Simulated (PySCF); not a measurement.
Gas-phase reaction: CH₃SiH₃ + Si₂H₆ + C₅H₆ (cyclopentadiene) → 3 vinylsilane

Energies from PySCF, thermal terms from the rigid-rotor harmonic-oscillator model, ideal gas at 1 bar. † marks an energy on the PBE0/def2-TZVP geometry and frequencies; other levels use their own. CCSD(T) freezes the core. 6-31G* has spherical d functions here. All species are closed-shell singlets. B3LYP is the form with VWN-RPA correlation. CCSD(T) isn't extrapolated to the basis-set limit.

| level | ΔH°(298 K), kJ |
|---|---|
| B3LYP/6-31G* | [?] |
| CCSD(T)/def2-SVP† | 108 |
| HF/6-31G* | [?] |
| HF/def2-TZVP† | 63 |
| M06-2X/def2-TZVP† | 96 |
| PBE/def2-SVP | 142 |
| r2SCAN/def2-TZVP† | [?] |
| ωB97M-V/def2-TZVP† | 99 |
| ωB97X-V/def2-TZVP† | [?] |

Problem. Some entries are withheld; supply them.

Solution. 
- B3LYP/6-31G*, ΔH°(298 K), kJ: 107
- HF/6-31G*, ΔH°(298 K), kJ: 81
- r2SCAN/def2-TZVP†, ΔH°(298 K), kJ: 117
- ωB97X-V/def2-TZVP†, ΔH°(298 K), kJ: 113
